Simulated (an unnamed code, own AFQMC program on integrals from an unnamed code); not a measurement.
Breaking Al3–F4 in CH$_{5}$AlFN, singlet

```yaml
atoms:
  - { symbol: C, position_ang: [-0.2414, 0.6727, -1.0650] }
  - { symbol: N, position_ang: [-0.4855, -0.2859, -0.0102] }
  - { symbol: Al, position_ang: [0.5482, -0.7388, 1.3484] }
  - { symbol: F, position_ang: [2.0282, 0.0197, 1.4793] }
  - { symbol: H, position_ang: [-0.9864, 1.4895, -1.0789] }
  - { symbol: H, position_ang: [0.7453, 1.1408, -0.9288] }
  - { symbol: H, position_ang: [-0.2429, 0.2103, -2.0693] }
  - { symbol: H, position_ang: [-1.3900, -0.7393, -0.1031] }
  - { symbol: H, position_ang: [0.1130, -1.8154, 2.4104] }
```

Products: CH5AlN (doublet; CH3–NH–AlH) and F (doublet), each relaxed with PBE0/def2-SVP like the molecule; electronic energies without zero-point terms. Determinants: RHF, UHF and UHF in that order.

Basis def2-TZVP. Only valence electrons are correlated. Integrals, coupled cluster, full CI and functionals: unnamed code; the random walks run on the same integrals in our own AFQMC program. ph-AFQMC/CISD is guided by a CISD state made of CCSD amplitudes; releasing the constraint for a short imaginary time cuts its bias at the price of noise, slowly where states lie close. Error bars are statistical, one sigma. The errors of all members are added in quadrature.

No full CI on the walks' own integrals is used here. The released AFQMC energy serves as the reference, which it does only where one determinant dominates, the energy is flat over the last release times and near the phaseless one (40 meV or 2 meV an electron, half that with transition metals). On small molecules, where full CI could be run and the noise was under 10 meV, such values lay within 10 meV of it in 19 cases of 20, a flattering rate, since the rule was set on those same cases; what remains of the bias isn't in the error bar. Each member takes its own surest rung, up to full CI.

The best estimate is CCSD(T) at the basis-set limit (CBS: def2-TZVPP and def2-QZVPP, with their diffuse functions for anions and beside diffuse sets, CCSD(T) itself extrapolated) plus the step from CCSD(T) to AFQMC with the constraint released in def2-TZVP. Rows without CBS are in def2-TZVP; B2PLYP and the wave-function rows carry a basis error of their own. Core correlation and relativity beyond core potentials are missing, and ± holds the sampling alone.

Cautions: CH₅AlFN (singlet): the released value is read at 0.60 1/Eh with a noise of 12 meV, more than in the cases checked (meV from the phaseless value at times in 1/Eh: 0 ± 7 at 0.20, -9 ± 9 at 0.40, -12 ± 12 at 0.60); CH₅AlN (doublet): the released value is read at 1.00 1/Eh (meV from the phaseless value at times in 1/Eh: -8 ± 5 at 0.24, -14 ± 7 at 0.50, -2 ± 6 at 1.00).

Best estimate: 163.1 ± 0.3 kcal/mol.

```csv
level,bond energy (kcal/mol),error against the best estimate (kcal/mol)
HF,121.2,-41.9 ± 0.3
MP2,165.3,2.2 ± 0.3
CCSD,155.8,-7.3 ± 0.3
CCSD(T),157.7,-5.3 ± 0.3
ph-AFQMC/CISD,157.6 ± 0.2,-5.4 ± 0.4
released AFQMC,157.7 ± 0.3,-5.3
HF/CBS,122.1,-41.0 ± 0.3
MP2/CBS,170.5,7.5 ± 0.3
CCSD(T)/CBS,163.0,-0.1 ± 0.3
PBE,158.3,-4.8 ± 0.3
r2SCAN,156.8,-6.2 ± 0.3
PBE0,154.0,-9.0 ± 0.3
B3LYP,157.0,-6.0 ± 0.3
wB97M-V,161.9,-1.1 ± 0.3
B2PLYP,159.2,-3.8 ± 0.3
```

Correlation beyond CCSD(T) changes it by less than twice the noise. Going to the basis-set limit adds 5.3 kcal/mol at CCSD(T). The perturbative (T) step is worth +1.9 kcal/mol. The functionals spread over 7.9 kcal/mol; wB97M-V comes nearest and PBE0 is 9.0 kcal/mol too low.

Best estimates are given only where the step beyond CCSD(T) is under 0.3 eV and no member's determinant is very poor (T1 over 0.05, or 0.07 for open shells, ⟨S²⟩ too high by 0.3, two states mixed), so the hardest cases are missing from such tables.

The functionals ran in a triple-zeta set and keep a basis error of their own, a few kJ/mol for each bond in atomization energies and more for double hybrids, so close places among them and the extrapolated levels can swap.

Each member of a difference takes its own highest rung, so a best estimate needn't equal the limit plus the step of one row. Released energies are given only where the last usable release times agree within the noise; a slower fall can still hide under it.

Timing (inputs of 8 to 9 atoms): wall time on AMD EPYC 7R13 (Zen 3). For example: PBE/def2-TZVP in the unnamed code (2 runs), 3.8 to 6.5 s each on one thread; B3LYP/def2-TZVP in the unnamed code (2 runs), 4.8 to 7.5 s each on one thread; r2SCAN/def2-TZVP in the unnamed code (2 runs), 8 to 11 s each on one thread; B2PLYP/def2-TZVP in the unnamed code (2 runs), 9.5 s each on one thread; wB97M-V/def2-TZVP in the unnamed code (2 runs), 15 to 21 s each on one thread. The hosts were shared, and the unnamed code was a development build.
